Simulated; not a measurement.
**Nudged elastic band run: FH6NSi**

input.yaml

```yaml
crystal:
  periodic: [false, false, false]
  atoms:
    - { symbol: Si, position_ang: [-0.098727, 0.201604, 0.105942] }
    - { symbol: "N", position_ang: [0.078925, -0.098342, 1.859407] }
    - { symbol: H, position_ang: [-0.799966, -0.233983, 2.373792] }
    - { symbol: H, position_ang: [0.640481, 0.596441, 2.366891] }
    - { symbol: H, position_ang: [1.282892, 0.313242, -0.457445] }
    - { symbol: H, position_ang: [-0.85052, 1.47358, -0.202504] }
    - { symbol: H, position_ang: [-0.861811, -0.954093, -0.460343] }
    - { symbol: F, position_ang: [1.351864, -2.278365, 1.179277] }
    - { symbol: H, position_ang: [0.91786, -1.540283, 1.634284] }
basis:
  gaussian: { orbitals: def2-SVP }
hamiltonian:
  xc: pbe
neb:
  order_check: false
  images: 9
  f_tol: 0.03
  max_iterations: 60
  final_atoms:
    - { symbol: Si, position_ang: [0.36278895, -0.17029036, -0.33607614] }
    - { symbol: "N", position_ang: [-0.10863841, -0.32141679, 2.3093426] }
    - { symbol: H, position_ang: [-0.99415456, -0.72539962, 2.64276003] }
    - { symbol: H, position_ang: [0.06652218, 0.5101507, 2.88932659] }
    - { symbol: H, position_ang: [0.72849815, -0.16878217, -1.80620336] }
    - { symbol: H, position_ang: [0.46504593, 1.25647659, 0.11274564] }
    - { symbol: H, position_ang: [-1.01724354, -0.7510393, -0.25869746] }
    - { symbol: F, position_ang: [1.52865951, -1.15110974, 0.30472357] }
    - { symbol: H, position_ang: [0.6295198, -0.9987883, 2.54137953] }
  initial_path:
    images:
      - { positions_ang: [[-0.098727, 0.201604, 0.105942], [0.078925, -0.098342, 1.859407], [-0.799966, -0.233983, 2.373792], [0.640481, 0.596441, 2.366891], [1.282892, 0.313242, -0.457445], [-0.85052, 1.47358, -0.202504], [-0.861811, -0.954093, -0.460343], [1.351864, -2.278365, 1.179277], [0.91786, -1.540283, 1.634284]] }
      - { positions_ang: [[-0.08103927, 0.16520813, 0.08639804], [0.0650772, -0.08445133, 1.92304318], [-0.81211805, -0.25068562, 2.44089421], [0.69035585, 0.52435701, 2.43462538], [1.29870406, 0.25842933, -0.4640195], [-0.8223546, 1.42231102, -0.25098283], [-0.82847891, -0.99625879, -0.4679352], [1.27962719, -2.11970674, 1.05572774], [0.87122454, -1.43940199, 1.64154998]] }
      - { positions_ang: [[-0.06335155, 0.12881226, 0.06685409], [0.05122939, -0.07056066, 1.98667936], [-0.82427009, -0.26738824, 2.50799643], [0.7402307, 0.45227302, 2.50235976], [1.31451612, 0.20361665, -0.47059401], [-0.7941892, 1.37104203, -0.29946167], [-0.79514683, -1.03842458, -0.4755274], [1.20739038, -1.96104848, 0.93217848], [0.82458908, -1.33852099, 1.64881596]] }
      - { positions_ang: [[-0.04566382, 0.09241639, 0.04731013], [0.03738159, -0.05666999, 2.05031554], [-0.83642214, -0.28409086, 2.57509864], [0.79010555, 0.38018903, 2.57009414], [1.33032818, 0.14880398, -0.47716851], [-0.76602381, 1.31977305, -0.3479405], [-0.76181474, -1.08059038, -0.4831196], [1.13515356, -1.80239022, 0.80862922], [0.77795362, -1.23763998, 1.65608194]] }
      - { positions_ang: [[-0.0279761, 0.05602051, 0.02776617], [0.02353379, -0.04277932, 2.11395172], [-0.84857419, -0.30079348, 2.64220085], [0.8399804, 0.30810504, 2.63782852], [1.34614024, 0.0939913, -0.48374301], [-0.73785841, 1.26850406, -0.39641933], [-0.72848265, -1.12275617, -0.4907118], [1.06291675, -1.64373197, 0.68507995], [0.73131816, -1.13675898, 1.66334792]] }
      - { positions_ang: [[-0.01028837, 0.01962464, 0.00822222], [0.00968598, -0.02888866, 2.1775879], [-0.86072623, -0.3174961, 2.70930306], [0.88985525, 0.23602104, 2.7055629], [1.3619523, 0.03917863, -0.49031752], [-0.70969301, 1.21723508, -0.44489817], [-0.69515057, -1.16492196, -0.498304], [0.99067994, -1.48507371, 0.56153069], [0.6846827, -1.03587797, 1.67061391]] }
      - { positions_ang: [[0.06432709, -0.01835836, -0.06063745], [-0.0139789, -0.08739428, 2.20393884], [-0.8874119, -0.3990768, 2.69599446], [0.72518864, 0.29084697, 2.74231563], [1.23526147, -0.00241353, -0.75349468], [-0.47474522, 1.22508338, -0.3333694], [-0.75956916, -1.08214543, -0.45038269], [1.09827585, -1.41828091, 0.51016927], [0.67365012, -1.02846004, 1.84476703]] }
      - { positions_ang: [[0.13894256, -0.05634136, -0.12949712], [-0.03764378, -0.14589991, 2.23028978], [-0.91409756, -0.48065751, 2.68268585], [0.56052202, 0.3456729, 2.77906837], [1.10857064, -0.04400569, -1.01667185], [-0.23979743, 1.23293168, -0.22184064], [-0.82398776, -0.9993689, -0.40246138], [1.20587177, -1.35148812, 0.45880784], [0.66261754, -1.0210421, 2.01892015]] }
      - { positions_ang: [[0.21355802, -0.09432436, -0.19835679], [-0.06130866, -0.20440554, 2.25664072], [-0.94078323, -0.56223821, 2.66937724], [0.39585541, 0.40049884, 2.81582111], [0.98187981, -0.08559785, -1.27984902], [-0.00484965, 1.24077999, -0.11031188], [-0.88840635, -0.91659236, -0.35454007], [1.31346768, -1.28469532, 0.40744642], [0.65158496, -1.01362417, 2.19307328]] }
      - { positions_ang: [[0.28817348, -0.13230736, -0.26721647], [-0.08497353, -0.26291117, 2.28299166], [-0.96746889, -0.64381892, 2.65606864], [0.23118879, 0.45532477, 2.85257385], [0.85518898, -0.12719001, -1.54302619], [0.23009814, 1.24862829, 0.00121688], [-0.95282495, -0.83381583, -0.30661877], [1.42106359, -1.21790253, 0.35608499], [0.64055238, -1.00620624, 2.3672264]] }
      - { positions_ang: [[0.36278895, -0.17029036, -0.33607614], [-0.10863841, -0.32141679, 2.3093426], [-0.99415456, -0.72539962, 2.64276003], [0.06652218, 0.5101507, 2.88932659], [0.72849815, -0.16878217, -1.80620336], [0.46504593, 1.25647659, 0.11274564], [-1.01724354, -0.7510393, -0.25869746], [1.52865951, -1.15110974, 0.30472357], [0.6295198, -0.9987883, 2.54137953]] }
```

Run as:

```bash
$ dft run input.yaml --threads 1 --pin off --max-ram 2048MiB --backend cpu --events-out ev --progress --plain --runs-dir out
```

Output, in part (warnings, iteration lines, the closing report on the highest movable image, with atoms numbered from 0):

```
NEB end point (image 0): max|allowed force component| = 1.124e-2 eV/Å (the criterion of neb.relax_end_points is 1.000e-2)
NEB end point (image 10): max|allowed force component| = 1.587e-2 eV/Å (the criterion of neb.relax_end_points is 1.000e-2)
NEB iter   1: max|band force component| = 4.535e0 eV/Å  barrier→ = 2.1753 eV  barrier← = 2.7387 eV  Δτ_max = 0.1978 Å  (275 SCF iters)
NEB iter   2: max|band force component| = 2.111e0 eV/Å  barrier→ = 1.0608 eV  barrier← = 1.6242 eV  Δτ_max = 0.1972 Å  (268 SCF iters)
NEB iter   3: max|band force component| = 3.849e0 eV/Å  barrier→ = 1.1875 eV  barrier← = 1.7508 eV  Δτ_max = 0.1022 Å  (252 SCF iters)
NEB iter   4: max|band force component| = 1.522e0 eV/Å  barrier→ = 0.6966 eV  barrier← = 1.2600 eV  Δτ_max = 0.2000 Å  (243 SCF iters)
NEB iter   5: max|band force component| = 3.259e0 eV/Å  barrier→ = 0.6738 eV  barrier← = 1.2372 eV  Δτ_max = 0.1033 Å  (260 SCF iters)
NEB iter   6: max|band force component| = 9.331e-1 eV/Å  barrier→ = 0.5770 eV  barrier← = 1.1404 eV  Δτ_max = 0.2000 Å  (242 SCF iters)
NEB iter   7: max|band force component| = 7.854e-1 eV/Å  barrier→ = 0.4714 eV  barrier← = 1.0347 eV  Δτ_max = 0.2000 Å  (240 SCF iters)
NEB iter   8: max|band force component| = 1.300e0 eV/Å  barrier→ = 0.3977 eV  barrier← = 0.9611 eV  Δτ_max = 0.1010 Å  (239 SCF iters)
NEB iter   9: max|band force component| = 6.446e-1 eV/Å  barrier→ = 0.4141 eV  barrier← = 0.9775 eV  Δτ_max = 0.1224 Å  (241 SCF iters)
NEB iter  10: max|band force component| = 4.630e-1 eV/Å  barrier→ = 0.4533 eV  barrier← = 1.0167 eV  CI = image 2  Δτ_max = 0.1048 Å  (240 SCF iters)
NEB iter  11: max|band force component| = 3.285e-1 eV/Å  barrier→ = 0.4529 eV  barrier← = 1.0163 eV  CI = image 2  Δτ_max = 0.0659 Å  (237 SCF iters)
NEB iter  12: max|band force component| = 2.027e-1 eV/Å  barrier→ = 0.4494 eV  barrier← = 1.0128 eV  CI = image 2  Δτ_max = 0.0478 Å  (241 SCF iters)
NEB iter  13: max|band force component| = 1.500e-1 eV/Å  barrier→ = 0.4486 eV  barrier← = 1.0119 eV  CI = image 2  Δτ_max = 0.0289 Å  (243 SCF iters)
NEB iter  14: max|band force component| = 4.208e-2 eV/Å  barrier→ = 0.4483 eV  barrier← = 1.0117 eV  CI = image 2  Δτ_max = 0.0774 Å  (242 SCF iters)
NEB iter  15: max|band force component| = 7.636e-2 eV/Å  barrier→ = 0.4482 eV  barrier← = 1.0116 eV  CI = image 2  Δτ_max = 0.0390 Å  (220 SCF iters)
NEB iter  16: max|band force component| = 4.043e-2 eV/Å  barrier→ = 0.4482 eV  barrier← = 1.0115 eV  CI = image 2  Δτ_max = 0.0255 Å  (212 SCF iters)
NEB iter  17: max|band force component| = 1.692e-2 eV/Å  barrier→ = 0.4481 eV  barrier← = 1.0115 eV  CI = image 2  Δτ_max = 0.0000 Å  (440 SCF iters)
Total energy: -12167.72486907 eV, -447.1556413583 hartree
Atom 0 at     0.077976    -0.101742     0.099634 Å, force    -0.000353     0.000560     0.000556 eV/Å
Atom 1 at     0.121873    -0.171001     2.001140 Å, force     0.001242     0.015900    -0.002694 eV/Å
Atom 2 at    -0.801123    -0.230815     2.450646 Å, force    -0.000058    -0.006771    -0.000738 eV/Å
Atom 3 at     0.648671     0.594054     2.442549 Å, force    -0.000610    -0.000410     0.001852 eV/Å
Atom 4 at     1.387195     0.251181    -0.537846 Å, force     0.001530     0.000420    -0.000157 eV/Å
Atom 5 at    -0.691822     1.215680    -0.032997 Å, force    -0.000775     0.001078    -0.000113 eV/Å
Atom 6 at    -0.875538    -1.070502    -0.530500 Å, force    -0.001278    -0.001799    -0.001402 eV/Å
Atom 7 at     1.079236    -1.810646     0.748719 Å, force    -0.003410    -0.000329     0.000408 eV/Å
Atom 8 at     0.714531    -1.196408     1.757955 Å, force     0.003713    -0.008649     0.002289 eV/Å
Dipole moment:    -0.215247     0.373414     0.622817 e Å
```

The run converged. A vibrational analysis at the climbing image gives one clearly imaginary mode, 524i cm⁻¹: a first-order saddle point. The orbitals stay closed-shell, which can raise the energy where a bond breaks towards radicals; this wasn't checked here.

Final band (atoms are numbered from 1 in the order of the input):

```
image  path coordinate (Å)  energy (eV)  Si1–N2 (Å)  F8–H9 (Å)  Si1–F8 (Å)
    0                 0.00         0.00        1.79       0.97        3.07
    1                 0.51         0.13        1.82       1.01        2.55
    2                 1.03         0.45        1.90       1.24        2.08
    3                 1.56         0.12        2.03       1.74        1.78
    4                 2.10        -0.04        2.16       2.12        1.71
    5                 2.64        -0.19        2.29       2.26        1.69
    6                 3.17        -0.41        2.41       2.38        1.67
    7                 3.71        -0.56        2.52       2.54        1.66
    8                 4.24        -0.56        2.72       2.64        1.65
    9                 4.78        -0.57        2.62       2.48        1.65
   10                 5.32        -0.56        2.69       2.42        1.65
```

Run time: 4.1 min on 1 thread of Arm Neoverse V2, on a shared host, peak memory 0.13 GiB.
